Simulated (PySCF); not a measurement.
# CH3N (methanimine): levels of theory compared

Wanted: a comparison of 6 runs (PBE0/STO-3G, UPBE0/STO-3G, r2SCAN/STO-3G, MP2/STO-3G, BCCD(T)/STO-3G, NEVPT2(2,2)/STO-3G) of CH3N (methanimine). The job is set up through a Python script.

The calculation is run with PySCF 2.14.0.

2 further runs of the same task are left out: 2 set aside as unsound or not needed.

### Step 1. The system as given

CH3N has 5 atoms, charge 0, and is taken as a singlet. As SMILES, `C=N`. The C1–H4 distance was set to 1.965 Å, away from the relaxed value. At this shape a bond of the SMILES string is far longer than usual.

Bond lengths: C1–N2 1.261 Å, C1–H3 1.096 Å, N2–H5 1.021 Å. Angles: C1–N2–H5 111.0°, N2–C1–H3 124.9°.

### Step 2. The energy at PBE0/STO-3G (run 1)

Input file calc.py:

```python
from pyscf import gto, dft

mol = gto.Mole()
mol.atom = '''
C     -0.432940     0.389782     0.097357
N      0.227460     1.430582    -0.166543
H     -1.485940     0.375682     0.402057
H      0.457500    -1.356900    -0.036200
H     -0.349040     2.266082    -0.059243
'''
mol.basis = 'sto-3g'
mol.verbose = 3
mol.max_memory = 1860
mol.charge = 0
mol.build()

myscf = dft.RKS(mol)
myscf.xc = 'pbe0'
myscf.grids.level = 5
myscf.conv_tol = 1e-10
myscf.kernel()
if not myscf.converged:
    myscf = myscf.newton().run(myscf.mo_coeff, myscf.mo_occ)

etot = myscf.e_tot
print('E(%s) = %.9f' % ('PBE0', etot))
```

Started as:

```sh
$ OMP_NUM_THREADS=1 python calc.py
```

Standard output:

```text
converged SCF energy = -93.1264083172364
E(PBE0) = -93.126408317
```

Wall time 2 s (1 thread of Arm Neoverse V1, shared host); peak memory 0.17 GiB.

### Step 3. A single-point energy at UPBE0/STO-3G (run 2)

Input file job.py:

```python
from pyscf import gto, dft

molecule = gto.Mole()
molecule.atom = '''
C   -0.432940   0.389782   0.097357
N    0.227460   1.430582  -0.166543
H   -1.485940   0.375682   0.402057
H    0.457500  -1.356900  -0.036200
H   -0.349040   2.266082  -0.059243
'''
molecule.basis = 'sto-3g'
molecule.max_memory = 1860
molecule.spin = 0
molecule.verbose = 3
molecule.build()

myscf = dft.UKS(molecule)
myscf.xc = 'pbe0'
myscf.grids.level = 5
myscf.conv_tol = 1e-10
myscf.kernel()
if not myscf.converged:
    myscf = myscf.newton().run(myscf.mo_coeff, myscf.mo_occ)
for _ in range(3):
    mo, _, stable, _ = myscf.stability(return_status=True)
    if stable:
        break
    myscf.kernel(myscf.make_rdm1(mo, myscf.mo_occ))

e_final = myscf.e_tot
print('E(%s) = %.9f' % ('PBE0', e_final))
```

Started as:

```sh
$ OMP_NUM_THREADS=1 python job.py
```

Standard output:

```text
converged SCF energy = -93.1264083172364  <S^2> = 2.388667e-11  2S+1 = 1
<class 'pyscf.dft.uks.UKS'> wavefunction has an internal instability
converged SCF energy = -93.1283056157033  <S^2> = 0.27185382  2S+1 = 1.444789
<class 'pyscf.dft.uks.UKS'> wavefunction is stable in the internal stability analysis
E(PBE0) = -93.128305616
```

Run time: 14 s. Hardware: 1 thread of Arm Neoverse V1, shared host; peak memory 0.38 GiB.

Runs 3 to 5 aren't shown in full; the table further down has their settings and results.

### Step 4. The energy at NEVPT2(2,2)/STO-3G (run 6)

Input file job.py:

```python
import numpy
from pyscf import gto, scf, mp, mcscf, mrpt

mol = gto.M(
    atom=[
    ('C', (-0.432940, 0.389782, 0.097357)),
    ('N', (0.227460, 1.430582, -0.166543)),
    ('H', (-1.485940, 0.375682, 0.402057)),
    ('H', (0.457500, -1.356900, -0.036200)),
    ('H', (-0.349040, 2.266082, -0.059243)),
],
    max_memory=1860,
    basis='sto-3g',
    verbose=3,
    charge=0,
)

hf = scf.RHF(mol)
hf.conv_tol = 1e-10
hf.kernel()
if not hf.converged:
    hf = hf.newton().run(hf.mo_coeff, hf.mo_occ)

pt = mp.MP2(scf.addons.convert_to_uhf(hf)).run()
noons, natorbs = mcscf.addons.make_natural_orbitals(pt)
print('natural occupations', numpy.round(noons[:40], 4))
cas = mcscf.CASSCF(hf, 2, 2)
cas.fix_spin_(ss=0.0)
cas.natorb = True
cas.kernel(natorbs)
e_pt2 = mrpt.NEVPT(cas).kernel()
energy = cas.e_tot + e_pt2
print('E(%s) = %.9f' % ('NEVPT2', energy))
```

Started as:

```sh
$ OMP_NUM_THREADS=1 python job.py
```

Standard output:

```text
converged SCF energy = -92.605851289427
E(UMP2) = -92.7709719138686  E_corr = -0.165120624441566
E(SCS-UMP2) = -92.7832873051455  E_corr = -0.17743601571849
natural occupations [2.     2.     1.9937 1.9885 1.9827 1.9796 1.942  1.9092 0.0975 0.0605
 0.02   0.0136 0.0128]
CASSCF energy = -92.6905265791031
CASCI E = -92.6905265791031  E(CI) = -1.24160082370652  S^2 = 0.0000000
Sr    (-1)',   E = -0.00000000005184
Si    (+1)',   E = -0.00000000041878
Sijrs (0)  ,   E = -0.09413822596700
Sijr  (+1) ,   E = -0.01155100347207
Srsi  (-1) ,   E = -0.00372200871886
Srs   (-2) ,   E = -0.00013520476536
Sij   (+2) ,   E = -0.00029165882650
Sir   (0)' ,   E = -0.00430672011584
Nevpt2 Energy = -0.114144822336243
E(NEVPT2) = -92.804671401
```

Run time: 0.89 s. Hardware: 1 thread of Arm Neoverse V1, shared host; peak memory 0.12 GiB.

### Step 5. The series

| run | level | follow instability | integration grid | energy (Eh) | dipole moment (D) of the reference | HOMO energy (eV) | LUMO energy (eV) | wall time |
| --- | --- | --- | --- | --- | --- | --- | --- | --- |
| 1 | PBE0/STO-3G | – | 5 | -93.126408 | 2.04 | -4.82 | 1.19 | 2 s |
| 2 | UPBE0/STO-3G | yes | 5 | -93.128306 | 2.00 | -4.65 | 1.26 | 14 s |
| 3 | r2SCAN/STO-3G | – | 5 | -93.193179 | 2.09 | -3.88 | 0.21 | 2.8 s |
| 4 | MP2/STO-3G | – | – | -92.770391 | 2.06 | -7.71 | 5.25 | 0.83 s |
| 5 | BCCD(T)/STO-3G | – | – | -92.832824 | – | – | – | 1.2 s |
| 6 | NEVPT2(2,2)/STO-3G | – | – | -92.804671 | 2.06 | -7.71 | 5.25 | 0.89 s |

### Step 6. What came out

| quantity | value |
| --- | --- |
| run 6: total energy | -92.80467 Eh |
| run 6: dipole moment (Hartree–Fock density) | 2.06 D |
| run 6: HOMO energy (Hartree–Fock orbitals) | -7.71 eV |
| run 6: LUMO energy (Hartree–Fock orbitals) | 5.25 eV |
| run 6: HOMO–LUMO gap (Hartree–Fock orbitals) | 12.96 eV |

In words: Over runs 1, 2, 3 the dipole moment (its size) runs from 2.00 D (UPBE0/STO-3G) to 2.09 D (r2SCAN/STO-3G). Over runs 1, 2, 3 the HOMO–LUMO gap runs from 4.09 eV (r2SCAN/STO-3G) to 6.01 eV (PBE0/STO-3G). Totals of different functionals can't be ranked against each other. In runs 1, 2, 3, 4, 5, 6 the basis is minimal, so the values are rough. In runs 1, 3, 4 a closed-shell determinant meets a far-stretched bond, which it describes badly. Spin contamination of the reference: run 2 ⟨S²⟩ = 0.27. All runs together took 22 s, the longest 14 s.
